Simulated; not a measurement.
Input file:

```yaml
crystal:
  periodic: [false, false, false]
  atoms:
    - {symbol: B, position_ang: [0.000000, -0.092005, 2.100948]}
    - {symbol: Al, position_ang: [0.000000, 0.107235, 0.066536]}
    - {symbol: N, position_ang: [0.000000, -0.163774, -1.575935]}
    - {symbol: H, position_ang: [0.000000, 0.392139, -2.415751]}
basis:
  gaussian: {orbitals: 6-31G}
total_charge: 1
magnetization: {spin_polarized: false, initial_magnetization: 3}
correlation: {method: fic_mrcisd_q, electrons: outside_noble_gas, active_space: {window: {electrons: 7, orbitals: 6}, states: [{multiplicity: 4, weights: [1, 1]}, {multiplicity: 6, weights: [1]}]}}
scf: {lower_state_search: light}
```

```sh
$ dft run in.yaml --threads 1 --pin off --events-out ev --progress --plain --max-ram 2393MiB
```

Output:

```
713 factors; integrals over basis functions are off by at most 1.9e-7 eV
mean field evaluation 1: about -8732.3391 eV, gradient 3.7e1 eV
mean field evaluation 2: about -8732.3452 eV, gradient 3.7e1 eV
mean field evaluation 4: about -8736.5076 eV, gradient 1.5e1 eV
mean field evaluation 8: about -8738.5908 eV, gradient 2.2e-1 eV
mean field evaluation 16: about -8738.5934 eV, gradient 7.6e-2 eV
mean field evaluation 32: about -8738.6168 eV, gradient 5.9e-6 eV
mean field evaluation 64: about -8738.4869 eV, gradient 2.5e-6 eV
mean field evaluation 96: about -8738.6159 eV, gradient 6.2e-2 eV
mean field evaluation 128: about -8738.4879 eV, gradient 1.6e0 eV
mean field evaluation 160: about -8738.6021 eV, gradient 7.8e-2 eV
...
mean field -8738.61675633 eV, -321.1382425481 hartree, gradient 7.0e-7 eV, S^2 3.750000; 18 other end points of the search recorded, 0 dependent functions left out
reference -8738.61675633 eV, -321.1382425481 hartree; 14, 11 occupied and 19, 22 virtual orbitals, 713 factors
state -8738.74108200 eV, -321.1428114321 hartree
state -8738.08881662 eV, -321.1188411213 hartree
...
state -8738.74108200 eV, -321.1428114321 hartree; corrected -8742.77712061 eV, -321.2911331153 hartree
...
state -8738.08881662 eV, -321.1188411213 hartree; corrected -8742.48018537 eV, -321.2802209465 hartree
state -8734.87754087 eV, -321.0008289144 hartree
...
state -8734.87754087 eV, -321.0008289144 hartree; corrected -8739.55053388 eV, -321.1725582398 hartree
state -8738.76472345 eV, -321.1436802393 hartree
state -8738.73553931 eV, -321.1426077420 hartree
...
state -8738.76472345 eV, -321.1436802393 hartree; corrected -8742.76119159 eV, -321.2905477345 hartree
...
state -8738.73553931 eV, -321.1426077420 hartree; corrected -8742.70614145 eV, -321.2885246792 hartree
state -8734.18625150 eV, -320.9754244986 hartree
contracted CI cycle   1: correlation 0.00000000 eV, 0.0000000000 hartree, residual 1.49e1 eV
contracted CI cycle   2: correlation -3.29584144 eV, -0.1211199391 hartree, residual 2.94e0 eV
contracted CI cycle   3: correlation -3.51483086 eV, -0.1291676518 hartree, residual 9.85e-1 eV
contracted CI cycle   4: correlation -3.53728958 eV, -0.1299929943 hartree, residual 3.70e-1 eV
contracted CI cycle   5: correlation -3.54080420 eV, -0.1301221544 hartree, residual 1.45e-1 eV
contracted CI cycle   6: correlation -3.54129102 eV, -0.1301400445 hartree, residual 5.02e-2 eV
contracted CI cycle   7: correlation -3.54135585 eV, -0.1301424272 hartree, residual 1.89e-2 eV
contracted CI cycle   8: correlation -3.54136566 eV, -0.1301427877 hartree, residual 7.85e-3 eV
contracted CI cycle   9: correlation -3.54136715 eV, -0.1301428422 hartree, residual 2.80e-3 eV
contracted CI cycle  10: correlation -3.54136734 eV, -0.1301428493 hartree, residual 1.03e-3 eV
state -8734.18625150 eV, -320.9754244986 hartree; corrected -8738.04080763 eV, -321.1170768238 hartree
state -8738.74108200 eV, -321.1428114321 hartree; corrected -8742.77712061 eV, -321.2911331153 hartree
state -8738.08881662 eV, -321.1188411213 hartree; corrected -8742.48018537 eV, -321.2802209465 hartree
state -8734.87754087 eV, -321.0008289144 hartree; corrected -8739.55053388 eV, -321.1725582398 hartree
Total energy: -8741.60261329 eV, -321.2479707672 hartree
```

Natural occupations, averaged over the states: 1.9960 1.3320 1.3193 1.0003 0.9997 0.3527.

The total printed last is the weighted mean of the 3 states, 1.175 eV above the lowest of them, and is no single state's energy.

Ran on 1 thread of Arm Neoverse V2, shared host: 5.5 s wall, 0.1 GiB peak host memory.
